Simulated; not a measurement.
Basis-set extrapolation for `C=COC(C)C` (PBE0-D4/def2-TZVP geometry, frozen core). Multiplicity 1, RHF reference.

```json
{"": "HF", "def2-TZVPP": "-270.102067", "def2-QZVPP": "-270.114719"}
{"": "MP2 correlation", "def2-TZVPP": "-1.088871", "def2-QZVPP": "-1.161489"}
{"": "CCSD(T) correlation", "def2-TZVPP": "-1.187553", "def2-QZVPP": "not run"}
```

Energies in hartree. Use E(X) = E(∞) + A·exp(−7.88·√X) for Hartree–Fock and E(X) = E(∞) + B·X^(−2.97) for correlation, with X = 3 and 4, and add CCSD(T) minus MP2 of the smaller set to the MP2 limit.

What is the CCSD(T) energy at the basis-set limit?

HF limit: -270.114719 + (-0.012652) × 0.13774 = -270.11646. MP2 limit: -1.161489 + (-0.072618) × 0.74074 = -1.21528. Higher-order term: -1.187553 − (-1.088871) = -0.09868. Total: -271.43042 hartree, 369.7 kJ/mol below CCSD(T)/def2-TZVPP.

Wall time of a run on this molecule: PBE0-D4/def2-TZVP vibrational analysis, 2.5 min. It ran on one NVIDIA H100 GPU, with 2 threads of AMD EPYC 7R13. Shared host and GPU; development build.
